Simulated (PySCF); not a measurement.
Species: 3-dimethylamino-1-propyne, C5H9N.
Structure used (PBE0-D3(BJ)/def2-SVP), in Å, numbered top down from 1:
```xyz
15
C5H9N angstrom
C      1.583   -2.444   -0.845
C      0.827   -1.678   -0.290
C     -0.077   -0.758    0.397
N     -0.457    0.385   -0.405
C      0.662    1.215   -0.772
C     -1.520    1.132    0.213
H      2.249   -3.127   -1.339
H      0.396   -0.459    1.364
H     -0.992   -1.311    0.667
H      0.331    1.999   -1.470
H      1.428    0.611   -1.278
H      1.140    1.716    0.102
H     -1.230    1.594    1.186
H     -1.845    1.943   -0.456
H     -2.389    0.481    0.397
```

Method: PySCF 2.14.0, PBE0-D3(BJ)/def2-SVP geometry optimisation, gas phase.

Take the most abundant isotopes and a rigid rotor. The values belong to one conformer with, in the numbering `[CH:1]#[C:2][CH2:3][N:4]([CH3:5])[CH3:6]`, C2–C3–N4–C5 -62°.

(1) Give the principal moments of inertia and the rotational constants in MHz.

(2) What kind of rotor is it?

(3) What does the inertial defect say?

(4) Give the other two planar moments, Paa and Pbb, and the rms extents of the mass along the axes.

(5) Where do the levels up to J = 4 lie, in MHz?

(6) Which types of transition are allowed, and where do some lines up to J = 3 fall?

(7) Estimate the classical rotational partition function at 10 K, 25 K and 50 K.

## Answers

(1) Ia = 62.10, Ib = 233.64, Ic = 277.21 u·Å²; 505379 MHz·u·Å²/I gives A = 8138, B = 2163, C = 1823 MHz.

(2) An asymmetric top; Ray's κ = -0.892.

(3) Not planar: Δ = Ic − Ia − Ib = -18.53 u·Å². For a rigid frame Δ = −2 Σ m c², so Σ m c² = 9.27 u·Å² lies off the ab plane: 5.69 from hydrogen and 3.57 from heavier atoms. The atom farthest from that plane is 1.46 Å away.

(4) Paa = Σ m a² = (Ib + Ic − Ia)/2 = 224.38 and Pbb = Σ m b² = (Ia + Ic − Ib)/2 = 52.84 u·Å². With the mass M = 83.07 u, the rms extents √(P/M) along a, b and c are 1.64, 0.80, 0.33 Å.

(5) Above 0(0,0):
J = 1: 1(0,1) 3986, 1(1,1) 9961, 1(1,0) 10301
J = 2: 2(0,2) 11944, 2(1,2) 17593, 2(1,1) 18613, 2(2,1) 36538, 2(2,0) 36552
J = 3: 3(0,3) 23846, 3(1,3) 29033, 3(1,2) 31073, 3(2,2) 48497, 3(2,1) 48567, 3(3,1) 79230, 3(3,0) 79231
J = 4: 4(0,4) 39651, 4(1,4) 44271, 4(1,3) 47668, 4(2,3) 64430, 4(2,2) 64640, 4(3,2) 95202, 4(3,1) 95205, 4(4,1) 138192, 4(4,0) 138192
Those of J = 1 are B + C, A + C and A + B.

(6) The dipole components are |μa| = 0.63 D, |μb| = 0.11 D, |μc| = 0.53 D. The squared components, which scale the intensities, stand as 1.00 : 0.03 : 0.72 (a : b : c). Some lines, for components of 0.1 D or more:

```
type  branch         J(Ka,Kc)    MHz  lower level (cm⁻¹)
   a       Q  1(1,0) ← 1(1,1)    340               0.332
   b       R  2(0,2) ← 1(1,1)   1983               0.332
   a       R  1(0,1) ← 0(0,0)   3986               0.000
   c       Q  3(1,3) ← 3(0,3)   5187               0.795
   c       Q  1(1,1) ← 1(0,1)   5975               0.133
   b       Q  1(1,0) ← 1(0,1)   6315               0.133
   b       Q  2(1,1) ← 2(0,2)   6669               0.398
   a       R  3(1,3) ← 2(1,2)  11440               0.587
   a       R  3(0,3) ← 2(0,2)  11902               0.398
   a       R  3(2,2) ← 2(2,1)  11958               1.219
   a       R  3(2,1) ← 2(2,0)  12015               1.219
   a       R  3(1,2) ← 2(1,1)  12459               0.621
   b       R  2(1,2) ← 1(0,1)  13607               0.133
   c       R  2(1,1) ← 1(0,1)  14627               0.133
   b       R  3(1,3) ← 2(0,2)  17089               0.398
   c       Q  3(2,2) ← 3(1,2)  17424               1.036
   b       Q  3(2,1) ← 3(1,2)  17494               1.036
   c       Q  2(2,1) ← 2(1,1)  17925               0.621
   b       Q  2(2,0) ← 2(1,1)  17939               0.621
   b       R  2(2,1) ← 1(1,0)  26237               0.344
   b       R  2(2,0) ← 1(1,1)  26591               0.332
   c       R  3(2,1) ← 2(1,1)  29954               0.621
   c       Q  3(3,1) ← 3(2,1)  30663               1.620
   b       Q  3(3,0) ← 3(2,1)  30664               1.620
   c       R  3(2,2) ← 2(1,2)  30903               0.587
   c       R  3(3,0) ← 2(2,0)  42678               1.219
   c       R  3(3,1) ← 2(2,1)  42692               1.219
   b       R  3(3,0) ← 2(2,1)  42692               1.219
```

(7) Point group C1, symmetry number σ = 1; q = (√π/σ)·√((kT/h)³/(ABC)), k/h = 20836.6 MHz/K: 941 at 10 K, 3720 at 25 K, 10500 at 50 K.

Not checked by PBE0-D3(BJ)/def2-SVP frequencies. These are rigid-rotor constants of the computed structure; measured ground-state constants (B0) also hold zero-point vibration. A rigid rotor knows nothing of internal rotation, which can split or shift real lines. Quadrupole hyperfine structure (14N) is left out.

Time and hardware: the PBE0-D3(BJ)/def2-SVP geometry optimisation behind this (15 atoms in its input) took 23 s on one thread (processor not recorded).
